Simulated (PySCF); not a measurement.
C₅H₆O.
Geometry (PBE0-D3(BJ)/def2-SVP, Å), atoms numbered from 1 in this order:
```xyz
12
C5H6O angstrom
C     -1.7106   -0.1363   -0.3808
C     -0.2746    0.0567   -0.0287
C      0.8022   -0.8763   -0.2154
C      1.9241   -0.2634    0.2541
O      1.6301    0.9673    0.7138
C      0.3042    1.1541    0.5410
H     -2.3038    0.7569   -0.1391
H     -1.8355   -0.3419   -1.4558
H     -2.1470   -0.9875    0.1657
H      0.7394   -1.8746   -0.6444
H      2.9656   -0.5673    0.3234
H     -0.0942    2.1122    0.8661
```

Computed, not measured: core-valence-separated Tamm–Dancoff BHandHLYP/aug-pcX-1 (pcseg-1 on H) in PySCF, non-relativistic, gas phase, PBE0-D3(BJ)/def2-SVP geometry. The energies are unshifted.

Question: What does the O 1s absorption edge look like?

Answer: 
```csv
E (eV),f,core hole on,main final orbital
532.87,0.0324,O5,LUMO+2 (68 %)
535.58,0.0001,O5,LUMO+1 (45 %)
536.21,0.0057,O5,LUMO (55 %)
536.32,0.0054,O5,LUMO+1 (35 %)
536.50,0.0000,O5,LUMO+5 (57 %)
536.57,0.0034,O5,LUMO+3 (44 %)
536.96,0.0112,O5,LUMO+4 (55 %)
```

The first line with a tenth or more of the strongest one's intensity is at 532.87 eV (f = 0.032), with the hole on O5 (furan-type oxygen). It is also the strongest listed.

Question: Give energies, oscillator strengths and core holes at the C K edge.

Answer: 
| E (eV) | f | core hole on | main final orbital | polarisation |
| --- | --- | --- | --- | --- |
| 283.63 | 0.0474 | C3 | LUMO+2 (36 %) | normal to the local trigonal plane |
| 283.84 | 0.0651 | C2 | LUMO+2 (40 %) | normal to the local trigonal plane |
| 284.37 | 0.0625 | C4 | LUMO+2 (43 %) | normal to the local trigonal plane |
| 284.50 | 0.0629 | C6 | LUMO+2 (48 %) | normal to the local trigonal plane |
| 285.59 | 0.0065 | C1 | LUMO (85 %) | – |
| 285.80 | 0.0159 | C3 | LUMO+1 (45 %) | in the local trigonal plane |
| 286.13 | 0.0208 | C1 | LUMO+5 (37 %) | – |
| 286.31 | 0.0048 | C2 | LUMO+5 (46 %) | normal to the local trigonal plane |
| 286.34 | 0.0325 | C1 | LUMO+6 (31 %) | – |
| 286.35 | 0.0053 | C3 | LUMO+2 (46 %) | normal to the local trigonal plane |
| 286.59 | 0.0006 | C2 | LUMO (85 %) | – |
| 286.69 | 0.0088 | C1 | LUMO+2 (55 %) | – |
| 286.81 | 0.0003 | C3 | LUMO (58 %) | – |
| 287.10 | 0.0194 | C6 | LUMO+3 (50 %) | in the local trigonal plane |
| 287.14 | 0.0044 | C2 | LUMO+1 (66 %) | in the local trigonal plane |
| 287.14 | 0.0042 | C3 | LUMO+3 (33 %) | in the local trigonal plane |
| 287.17 | 0.0015 | C1 | LUMO+1 (38 %) | – |
| 287.20 | 0.0193 | C4 | LUMO+1 (74 %) | in the local trigonal plane |
| 287.28 | 0.0065 | C3 | LUMO+5 (48 %) | normal to the local trigonal plane |
| 287.28 | 0.0002 | C2 | LUMO+3 (89 %) | – |
| 287.53 | 0.0008 | C3 | LUMO+6 (45 %) | – |
| 287.58 | 0.0036 | C1 | LUMO+3 (31 %) | – |
| 287.59 | 0.0013 | C3 | LUMO+3 (41 %) | in the local trigonal plane |

The first line with a tenth or more of the strongest one's intensity is at 283.63 eV (f = 0.047), with the hole on C3 (aromatic CH carbon), polarised normal to the local trigonal plane: a 1s→π* resonance. The strongest listed is at 283.84 eV (f = 0.065; C2, 1s→π*).

Roots within 0.03 eV whose holes lie on the same, on equivalent or on shared atoms are summed into one line, and the highest roots are left out, as the search may have cut off their partners. Final orbitals are the ground state's empty Kohn–Sham orbitals. A dash: too weak, shared between unlike atoms, or no plane or axis to refer to.

Question: What is the summed oscillator strength of the listed O K lines, and their intensity-weighted mean energy?

Answer: Σf = 0.058 over 7 lines from 532.87 to 536.96 eV; the weighted mean is 534.53 eV. The strongest line holds 56 % of the sum.

Only the lowest roots of each edge were sought.

Hardware: an Arm Neoverse V1 with one thread, no GPU, on a shared host. Cost: 16 s wall, 0.90 GiB resident at most.
